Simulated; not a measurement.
Computed with an electronic-structure code on PBE0-D4/def2-TZVP structures; ΔE is electronic, products minus reactants. CBS: MP2 limit from def2 TZ/QZ plus the TZ coupled-cluster correction, frozen cores. This one scheme is used for every species. DFT in def2-TZVPP. B3LYP here is the variant with VWN-RPA as its local correlation; programs differ in this. HSE06 is defined as in plane-wave codes. One conformer a species, not always the lowest.

Consider the hydrogenolysis of a C–N bond: `C=C=CN` + H₂ → `C=C=C` + NH₃.

```tsv
level	ΔE (kcal/mol)	difference from CCSD(T)/CBS
LDA (SPW92)	-15.3	5.1
PBE-D4	-16.9	3.5
revPBE-D4	-16.0	4.4
BLYP-D4	-17.4	3.0
r2SCAN-D4	-18.3	2.1
B97M-V	-20.4	0.0
PBE0-D4	-18.5	1.9
B3LYP-D4	-18.7	1.7
r2SCANh-D4	-18.8	1.6
r2SCAN0-D4	-19.4	1.0
HSE06-D4	-18.5	1.9
BHLYP-D4	-20.5	-0.1
ωB97X-V	-19.3	1.1
ωB97M-V	-19.9	0.5
B2PLYP	-20.0	0.4
PBE-QIDH	-19.7	0.7
revPBE	-18.5	1.9
BLYP	-19.2	1.2
r2SCAN	-18.6	1.8
PBE0	-19.2	1.2
B3LYP	-20.1	0.3
r2SCANh	-19.0	1.4
r2SCAN0	-19.6	0.8
HSE06	-19.1	1.3
BHLYP	-21.4	-1.0
LC-ωPBE	-19.9	0.5
RPA@PBE/def2-TZVPP	-19.6	0.8
HF/def2-SVP	-21.6	-1.2
MP2/def2-SVP	-16.6	3.8
CCSD/def2-SVP	-18.4	2.0
CCSD(T)/def2-SVP	-17.4	3.0
HF/def2-TZVPP	-23.9	-3.5
MP2/def2-TZVPP	-19.5	0.9
SCS-MP2/def2-TZVPP	-20.1	0.3
CCSD/def2-TZVPP	-21.4	-1.0
CCSD(T)/def2-TZVPP	-20.3	0.1
MP2/def2-QZVPP	-19.6	0.8
SCS-MP2/def2-QZVPP	-20.2	0.2
HF/CBS(def2)	-23.9	-3.5
MP2/CBS(def2)	-19.6	0.8
CCSD(T)/CBS	-20.4	0
```

Largest T1 diagnostic among the species: 0.012.

Leaving LDA and LC-ωPBE aside and taking each functional with its dispersion term where it has one, the values spread over 4.5 kcal/mol, from BHLYP-D4 to revPBE-D4. LDA lies +2.4 kcal/mol from PBE without D4. From BLYP to BHLYP (50 % exact exchange), in def2-TZVPP and without D4, ΔE moves by −2.3 kcal/mol.

CCSD(T)/CBS has its own doubt, a few kJ/mol and more with outer-core shells, so smaller differences from it don't rank the levels.

Wall times of runs on species here (2 to 9 atoms): CCSD(T)/def2-SVP single point (4 runs), 0.1 to 2.8 s each on 2 to 4 threads; LC-wPBE/def2-TZVPP single point (3 runs), 0.75 to 2.3 s each on 2 to 4 threads; PBE-D4/def2-TZVPP single point (4 runs), 0.1 to 2.3 s each on 2 to 4 threads; B97M-V/def2-TZVPP single point (4 runs), 0.15 to 8.5 s each on 2 to 4 threads; PBE0-D4/def2-TZVP relaxation (4 runs), 0.15 to 34 s each on 2 to 4 threads; MP2/def2-QZVPP single point, 19 s on 2 threads. They ran on AMD EPYC 7R13 or Arm Neoverse V1 (where recorded). Some hosts were shared with other jobs. The program was a development build.
